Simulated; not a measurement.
An input meant for C₂H₃⁺ (charge 1, singlet; with a point charge).

```yaml
crystal:
  periodic: [false, false, false]
  atoms:
    - {symbol: C, position_ang: [-0.071287, -0.357856, -0.323427]}
    - {symbol: C, position_ang: [0.113439, 0.559476, 0.506382]}
    - {symbol: H, position_ang: [0.272210, 1.354382, 1.225301]}
    - {symbol: H, position_ang: [0.353937, -1.363502, -0.173002]}
    - {symbol: H, position_ang: [-0.668300, -0.192490, -1.235255]}
basis:
  gaussian: {orbitals: 6-31G, point_charges: [{charge: 0.50, position_ang: [3.474, 0.413, 0.042]}]}
total_charge: 1
hamiltonian: {xc: {name: HF}}
correlation: {active_space: {window: {electrons: 40, orbitals: 30}}}
scf: {lower_state_search: full}
output: {forces: true}
```

```sh
$ dft run in.yaml --threads 4 --pin off --events-out ev --progress --plain --max-ram 3916MiB
```

Output, abridged:

```
Functional definition: HF
350 factors; integrals over basis functions are off by at most 2.6e-4 eV
mean field evaluation 1: about -2092.9507 eV, gradient 2.6e1 eV
mean field evaluation 2: about -2092.9580 eV, gradient 2.6e1 eV
mean field evaluation 4: about -2094.9271 eV, gradient 3.1e0 eV
mean field evaluation 8: about -2095.0023 eV, gradient 4.5e-5 eV
mean field -2095.00203242 eV, -76.9899046480 hartree, gradient 1.4e-6 eV, S^2 0.000000; 0 other end points of the search recorded, 0 dependent functions left out
reference -2095.00203242 eV, -76.9899046480 hartree; 7, 7 occupied and 17, 17 virtual orbitals, 350 factors
Error: 40 electrons in 30 orbitals form no window around the highest filled level of the reference
```

(1) What is wrong with this run?

Results:

(1) The active space doesn't fit the electrons. The run stopped with an error.

Time and hardware: the calculation behind this (5 atoms in its input) lasted 0.05 s of wall time on 4 threads of Arm Neoverse V2. The host was shared, so the time is rough. The program was a development build.
